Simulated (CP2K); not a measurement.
# PM6 run of C2H7N (ethanamine)

What is the vertical singlet–triplet gap of C2H7N (ethanamine) at PM6? 

The calculation is run with CP2K 2026.2.

3 further runs of the same task are left out: 3 set aside as unsound or not needed.

### 1 Starting point

The species is C2H7N (10 atoms), meant as a singlet with charge 0. SMILES: `CCN`. The shape is that of a PBE0-D4/def2-TZVP optimisation. This is one conformer, not always the lowest.

Bond lengths: C1–C2 1.521 Å, C2–N3 1.454 Å, C1–H4 1.094 Å, C1–H5 1.094 Å, C1–H6 1.094 Å, C2–H7 1.095 Å, C2–H8 1.095 Å, N3–H9 1.013 Å, N3–H10 1.013 Å. Some angles: C1–C2–N3 115.8°, C1–C2–H7 109.6°, C1–C2–H8 109.6°, N3–C2–H7 107.7°, N3–C2–H8 107.7°, C2–C1–H4 111.5°, C2–C1–H5 110.9°, C2–C1–H6 110.9°, C2–N3–H9 110.3°, C2–N3–H10 110.3°.

### 2 A single-point energy at PM6

File run.inp:

```
&GLOBAL
   PROJECT_NAME run
   RUN_TYPE ENERGY
   PRINT_LEVEL MEDIUM
&END

&FORCE_EVAL
   METHOD Quickstep
   &DFT
      CHARGE 0
      MULTIPLICITY 1
      # Quickstep
      &QS
         METHOD PM6
         EPS_DEFAULT 1.0E-10
         &SE
            &COULOMB
               CUTOFF [angstrom] 50
               RC_RANGE [angstrom] 0
            &END
            &EXCHANGE
               CUTOFF [angstrom] 50
               RC_RANGE [angstrom] 0
            &END
         &END
      &END
      # cluster boundary conditions
      &POISSON
         PERIODIC NONE
         POISSON_SOLVER ANALYTIC
      &END
      &SCF
         SCF_GUESS ATOMIC
         EPS_SCF 1.0E-07
         MAX_SCF 80
         &DIAGONALIZATION
            ALGORITHM STANDARD
         &END
         &MIXING
            METHOD DIRECT_P_MIXING
            ALPHA 0.4
         &END
      &END
      &PRINT
         &MOMENTS
            PERIODIC F
            REFERENCE COM
            MAX_MOMENT 1
         &END
         &MO ON
            ENERGIES T
            OCCUPATION_NUMBERS T
            NDIGITS 6
            &EACH
               QS_SCF 0
            &END
            ADD_LAST NUMERIC
         &END
         &HIRSHFELD OFF
         &END
      &END
   &END
   # atoms, cell and kinds
   &SUBSYS
      &CELL
         ABC [angstrom] 13.4 12.6 12.8
         PERIODIC NONE
      &END
      &COORD
         C      5.809350     6.875100     5.629600
         C      6.674450     5.729400     6.132700
         N      7.792150     6.107200     6.982100
         H      4.991950     6.513000     4.999100
         H      6.400550     7.580700     5.038300
         H      5.368350     7.427600     6.464600
         H      7.076250     5.170600     5.281400
         H      6.056050     5.019300     6.691100
         H      7.459550     6.603100     7.800900
         H      8.408050     6.743900     6.490200
      &END
   &END
&END
```

On the command line:

```console
$ OMP_NUM_THREADS=1 cp2k.psmp -i run.inp > run.out 2>&1
```

What it wrote:

```text
CP2K| version string:                                       CP2K version 2026.2
[...]
 GLOBAL| Method name                                                        CP2K
[...]
 GLOBAL| Run type                                                         ENERGY
[...]
                             - Atoms:                                         10
[...]
                             - Spherical basis functions:                     19
[...]
 Number of electrons:                                                         20
[...]
     1 P_Mix/Diag. 0.40E+00    0.0     0.66009061       -13.0446252233 -1.30E+01
[...]
    17 DIIS/Diag.  0.72E-07    0.0     0.00000008       -19.1118003499 -1.71E-13
  *** SCF run converged in    17 steps ***
  Core-core repulsion energy [eV]:                           1175.85678877482496
  Core Hamiltonian energy [eV]:                              -830.85904777459416
  Two-electron integral energy [eV]:                        -1730.11255302284803
  Electronic energy [eV]:                                   -1695.91532428601818
  Total energy [eV]:                                         -520.05853551119321
  Atomic reference energy [eV]:                               519.61993092399791
  Heat of formation [kcal/mol]:                               -10.11446286367628
[...]
 SE_DIPOLE| Moment [Debye]          1.10622142      -1.55712555       0.63310452
 SE_DIPOLE| Derivative [a.u.]       0.00000000       0.00000000       0.00000000
 ENERGY| Total FORCE_EVAL ( QS ) energy [hartree]            -19.111800349907256
[...]
```

It took 0.91 s on 1 thread of Intel Xeon Platinum 8375C at 2.90GHz (Ice Lake), shared host; peak memory 0.21 GiB.

### 3 The triplet

File molecule.inp:

```
&GLOBAL
    PROJECT_NAME molecule
    RUN_TYPE ENERGY
    PRINT_LEVEL MEDIUM
&END GLOBAL
&FORCE_EVAL
    METHOD QUICKSTEP
    &DFT
        CHARGE 0
        MULTIPLICITY 3
        UKS T
        &QS
            METHOD PM6
            EPS_DEFAULT 1.0E-10
            &SE
                &COULOMB
                    CUTOFF [angstrom] 50
                    RC_RANGE [angstrom] 0
                &END COULOMB
                &EXCHANGE
                    CUTOFF [angstrom] 50
                    RC_RANGE [angstrom] 0
                &END EXCHANGE
            &END SE
        &END QS
        &POISSON
            PERIODIC NONE
            POISSON_SOLVER ANALYTIC
        &END POISSON
        &SCF
            SCF_GUESS ATOMIC
            EPS_SCF 1.0E-07
            MAX_SCF 80
            &DIAGONALIZATION
                ALGORITHM STANDARD
            &END DIAGONALIZATION
            &MIXING
                METHOD DIRECT_P_MIXING
                ALPHA 0.4
            &END MIXING
        &END SCF
        &PRINT
            &MOMENTS
                PERIODIC F
                REFERENCE COM
                MAX_MOMENT 1
            &END MOMENTS
            &MO ON
                ENERGIES T
                OCCUPATION_NUMBERS T
                NDIGITS 6
                &EACH
                    QS_SCF 0
                &END EACH
                ADD_LAST NUMERIC
            &END MO
            &HIRSHFELD OFF
            &END HIRSHFELD
        &END PRINT
    &END DFT
    &SUBSYS
        &CELL
            ABC [angstrom] 13.4 12.6 12.8
            PERIODIC NONE
        &END CELL
        &COORD
            C      5.809350     6.875100     5.629600
            C      6.674450     5.729400     6.132700
            N      7.792150     6.107200     6.982100
            H      4.991950     6.513000     4.999100
            H      6.400550     7.580700     5.038300
            H      5.368350     7.427600     6.464600
            H      7.076250     5.170600     5.281400
            H      6.056050     5.019300     6.691100
            H      7.459550     6.603100     7.800900
            H      8.408050     6.743900     6.490200
        &END COORD
    &END SUBSYS
&END FORCE_EVAL
```

On the command line:

```console
$ OMP_NUM_THREADS=1 cp2k.psmp molecule.inp > molecule.out
```

What it wrote:

```text
CP2K| version string:                                       CP2K version 2026.2
[...]
 GLOBAL| Method name                                                        CP2K
[...]
 GLOBAL| Run type                                                         ENERGY
[...]
                             - Atoms:                                         10
[...]
                             - Spherical basis functions:                     19
[...]
 Number of electrons:                                                         11
[...]
     1 P_Mix/Diag. 0.40E+00    0.0     0.39776454       -13.0446252233 -1.30E+01
[...]
    74 DIIS/Diag.  0.81E-07    0.0     0.00000009       -18.8377099692 -4.41E-13
  *** SCF run converged in    74 steps ***
  Core-core repulsion energy [eV]:                           1175.85678877482496
  Core Hamiltonian energy [eV]:                              -835.66511361262587
  Two-electron integral energy [eV]:                        -1705.58366422291624
  Electronic energy [eV]:                                   -1688.45694572408388
  Total energy [eV]:                                         -512.60015694925903
  Atomic reference energy [eV]:                               519.61993092399791
  Heat of formation [kcal/mol]:                               161.87984633929480
[...]
 SE_DIPOLE| Moment [Debye]          2.70344629      -0.43123274       1.90980053
 SE_DIPOLE| Derivative [a.u.]       0.00000000       0.00000000       0.00000000
 ENERGY| Total FORCE_EVAL ( QS ) energy [hartree]            -18.837709969158862
[...]
```

Run time: 1 s. Hardware: 1 thread of Intel Xeon Platinum 8375C at 2.90GHz (Ice Lake), shared host; peak memory 0.21 GiB.

### 4 Outcome

At PM6:

```
                                        quantity           value
                           singlet: total energy    -19.11180 Eh
                          singlet: dipole moment          2.01 D
                            singlet: HOMO energy        -9.49 eV
                      singlet: heat of formation  -10.1 kcal/mol
                           triplet: total energy    -18.83771 Eh
                          triplet: dipole moment          3.34 D
     triplet: HOMO energy (highest over α and β)        -4.72 eV
                      triplet: heat of formation  161.9 kcal/mol
vertical energy of the triplet above the singlet        7.458 eV
```

What this shows: At this shape the triplet lies 7.46 eV (172 kcal/mol) above the singlet.
